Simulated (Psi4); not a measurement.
# C3H3F (SMILES C=C[C]F): UMP3/aug-cc-pVDZ

Aim: the energy change on altering one bond length of C3H3F at UMP3/aug-cc-pVDZ, from 2 runs. 

The results are computed with Psi4 1.11.

1 further run of the same task is left out (set aside as unsound or not needed).

## 1. The structure to begin with

C3H3F has 7 atoms, charge 0, and is taken as a triplet. As SMILES, `C=C[C]F`. Geometry: relaxed at GFN2-xTB.

Bond lengths: C1–C2 1.381 Å, C2–C3 1.354 Å, C3–F4 1.321 Å, C1–H5 1.074 Å, C1–H6 1.074 Å, C2–H7 1.081 Å. Angles: C1–C2–C3 125.0°, C2–C3–F4 129.5°, C1–C2–H7 119.1°, C3–C2–H7 115.9°, C2–C1–H5 121.2°, C2–C1–H6 120.2°, H5–C1–H6 118.6°.

## 2. The energy at UMP3/aug-cc-pVDZ

Contents of c3h3f.xyz:

```xyz
7
C3H3F
C     -0.055490     0.877360    -0.361910
C      0.214470    -0.103660     0.571450
C      0.010420    -1.429420     0.386220
F     -0.467430    -2.066430    -0.667960
H     -0.459790     0.631190    -1.326290
H      0.137690     1.908930    -0.133130
H      0.620120     0.182030     1.531620
```

Contents of c3h3f.py:

```python
import psi4

psi4.set_memory(1600000000)
psi4.set_num_threads(1)
psi4.core.set_output_file('output.dat', False)

with open('c3h3f.xyz') as f:
    atoms = ''.join(f.readlines()[2:])
molecule = psi4.geometry('0 3\n' + atoms + 'symmetry c1')

psi4.set_options({
    'basis': 'aug-cc-pVDZ',
    'reference': 'uhf',
    'puream': True,
    'e_convergence': 1e-09,
    'd_convergence': 1e-08,
    'scf_type': 'pk',
    'num_frozen_docc': 4,
    'maxiter': 200,
    'mp_type': 'conv',
})

e_tot, wfn = psi4.energy('mp3', return_wfn=True)
print('E =', round(e_tot, 9))
for k, v in sorted(psi4.core.scalar_variables().items()):
    print(f'{k:45s} {v:18.10f}')
```

Launch:

```bash
$ python c3h3f.py
```

output.dat:

```text
[...]
  Running in c1 symmetry.
[...]
  Nuclear repulsion =  100.667766090125895
[...]
  Multiplicity = 3
[...]
  Nalpha       = 16
  Nbeta        = 14
[...]
    Number of basis functions: 119
[...]
   @UHF iter   1:  -214.53731774686057   -7.91234e-01   3.94534e-03 DIIS/ADIIS
[...]
   @UHF iter  16:  -214.70409845615671   -3.12639e-12   4.25743e-09 DIIS
[...]
   @S^2 Observed:                2.213097755E+00
[...]
    Orbital Energies [Eh]
    ---------------------
    Alpha Occupied:
       1A    -26.349084     2A    -11.353049     3A    -11.254708
       4A    -11.251387     5A     -1.667692     6A     -1.107975
       7A     -0.966184     8A     -0.821942     9A     -0.747926
      10A     -0.737414    11A     -0.681369    12A     -0.634864
      13A     -0.553061    14A     -0.480138    15A     -0.465355
      16A     -0.353198
    Alpha Virtual:
      17A      0.034743    18A      0.048487    19A      0.056175
      20A      0.086143    21A      0.106276    22A      0.111177
      23A      0.127502    24A      0.136024    25A      0.138126
[...]
  @UHF Final Energy:  -214.70409845615671
   => Energetics <=
    Nuclear Repulsion Energy =            100.6677660901258946
    One-Electron Energy =                -493.1659570002694863
    Two-Electron Energy =                 177.7940924539868774
    Total Energy =                       -214.7040984561567143
  UHF NO Occupations:
  HONO-2 :   14  A 1.8967150
  HONO-1 :   15  A 1.0000000
[...]
 Multipole Moments:
 ------------------------------------------------------------------------------------
     Multipole            Electronic (a.u.)      Nuclear  (a.u.)        Total (a.u.)
 ------------------------------------------------------------------------------------
 L = 1.  Multiply by 2.5417464519 to convert [e a0] to [Debye]
 Dipole X            :         -0.7738182            0.9312435            0.1574253
 Dipole Y            :         -5.3931672            5.9310483            0.5378811
 Dipole Z            :         -0.6093442            0.8739578            0.2646136
 Magnitude           :                                                    0.6197735
[...]
	SCS-MP2 Total Energy (a.u.)        :  -215.23076457790526
	SOS-MP2 Total Energy (a.u.)        :  -215.22256834340362
[...]
	SOS-PI-MP2 Total Energy (a.u.)     :  -215.26245064242264
[...]
	MP2 Total Energy (a.u.)            :  -215.24715704690851
[...]
	SCS-MP3 Total Energy (a.u.)        :  -215.23784372612761
[...]
	MP3 Total Energy (a.u.)            :  -215.27547363979787
[...]
```

It took 49 s on 1 thread of Intel Xeon at 2.60GHz (Ice Lake), shared host; peak memory 1.5 GiB.

## 3. The distorted shape at the same level

Contents of c3h3f_ase.py:

```python
import numpy as np
from ase.calculators.psi4 import Psi4
from ase import Atoms

a = Atoms(['C', 'C', 'C', 'F', 'H', 'H', 'H'], positions=[
    [-0.084472, 0.722597, -0.396233],
    [0.185488, -0.258423, 0.537127],
    [-0.018562, -1.584183, 0.351897],
    [-0.496412, -2.221193, -0.702283],
    [-0.488772, 0.476427, -1.360613],
    [0.137690, 1.908930, -0.133130],
    [0.591138, 0.027267, 1.497297],
])
calc = Psi4(atoms=a, method='mp3', basis='aug-cc-pVDZ', memory='1600MB', num_threads=1, charge=0, multiplicity=3, label='c3h3f', reference='uhf')
calc.psi4.set_options({'puream': True, 'e_convergence': 1e-09, 'd_convergence': 1e-08, 'scf_type': 'pk', 'num_frozen_docc': 4, 'maxiter': 200, 'mp_type': 'conv'})
a.calc = calc

print(f'energy: {a.get_potential_energy():.6f} eV')
```

Launch:

```bash
$ python c3h3f_ase.py
```

c3h3f.dat:

```text
[...]
  Running in c1 symmetry.
[...]
  Nuclear repulsion =  100.081595505268211
[...]
  Multiplicity = 3
[...]
  Nalpha       = 16
  Nbeta        = 14
[...]
    Number of basis functions: 119
[...]
   @UHF iter   1:  -214.52968300924962   -8.49661e-01   3.84971e-03 DIIS/ADIIS
[...]
   @UHF iter  17:  -214.69095950928840   -2.84217e-12   3.91095e-09 DIIS
[...]
   @S^2 Observed:                2.216039123E+00
[...]
    Orbital Energies [Eh]
    ---------------------
    Alpha Occupied:
       1A    -26.350157     2A    -11.354556     3A    -11.271622
       4A    -11.253182     5A     -1.668764     6A     -1.107538
       7A     -0.958350     8A     -0.819096     9A     -0.748473
      10A     -0.738520    11A     -0.682670    12A     -0.614574
      13A     -0.539437    14A     -0.481911    15A     -0.464118
      16A     -0.354903
    Alpha Virtual:
      17A      0.034689    18A      0.048669    19A      0.056297
      20A      0.085988    21A      0.106190    22A      0.110858
      23A      0.127498    24A      0.136001    25A      0.138840
[...]
  @UHF Final Energy:  -214.69095950928840
   => Energetics <=
    Nuclear Repulsion Energy =            100.0815955052682114
    One-Electron Energy =                -492.0079693608416846
    Two-Electron Energy =                 177.2354143462850971
    Total Energy =                       -214.6909595092884047
  UHF NO Occupations:
  HONO-2 :   14  A 1.8962571
  HONO-1 :   15  A 1.0000000
[...]
 Multipole Moments:
 ------------------------------------------------------------------------------------
     Multipole            Electronic (a.u.)      Nuclear  (a.u.)        Total (a.u.)
 ------------------------------------------------------------------------------------
 L = 1.  Multiply by 2.5417464519 to convert [e a0] to [Debye]
 Dipole X            :         -0.8033313            0.9574723            0.1541410
 Dipole Y            :         -5.5671633            6.0711095            0.5039462
 Dipole Z            :         -0.6401992            0.9050202            0.2648211
 Magnitude           :                                                    0.5897893
[...]
	SCS-MP2 Total Energy (a.u.)        :  -215.22001394148202
	SOS-MP2 Total Energy (a.u.)        :  -215.21192900831798
[...]
	SOS-PI-MP2 Total Energy (a.u.)     :  -215.25200358516639
[...]
	MP2 Total Energy (a.u.)            :  -215.23618380781011
[...]
	SCS-MP3 Total Energy (a.u.)        :  -215.22715454428607
[...]
	MP3 Total Energy (a.u.)            :  -215.26474621902628
[...]
```

On the terminal:

```text
energy: -5857.652107 eV
```

Wall time 51 s (1 thread of Intel Xeon at 2.60GHz (Ice Lake), shared host); peak memory 1.5 GiB.

## 4. Results

Level: UMP3/aug-cc-pVDZ, 4 core orbitals frozen.

| quantity | value |
| --- | --- |
| first shape: total energy | -215.27547 Eh |
| first shape: HOMO energy (Hartree–Fock orbitals) (highest over α and β) | -9.61 eV |
| first shape: LUMO energy (Hartree–Fock orbitals) (lowest over α and β) | 0.92 eV |
| first shape: correlation energy (4 core orbitals frozen) | -571.4 mEh |
| first shape: ⟨S²⟩ of the reference determinant | 2.213 |
| distorted shape: total energy | -215.26475 Eh |
| distorted shape: HOMO energy (Hartree–Fock orbitals) (highest over α and β) | -9.66 eV |
| distorted shape: LUMO energy (Hartree–Fock orbitals) (lowest over α and β) | 0.93 eV |
| distorted shape: correlation energy (4 core orbitals frozen) | -573.8 mEh |
| distorted shape: ⟨S²⟩ of the reference determinant | 2.216 |
| energy change with the C1–H6 bond stretched from 1.074 to 1.235 Å | 0.292 eV |

**Reading.** With the C1–H6 bond stretched from 1.074 to 1.235 Å the energy rises by 0.29 eV (28.2 kJ/mol). The first shape isn't relaxed at this level, so the change isn't measured from a minimum. ⟨S²⟩ (first shape) is 2.21 where a pure triplet has 2.00: the reference is spin-contaminated. ⟨S²⟩ (distorted shape) is 2.22 where a pure triplet has 2.00: the reference is spin-contaminated.
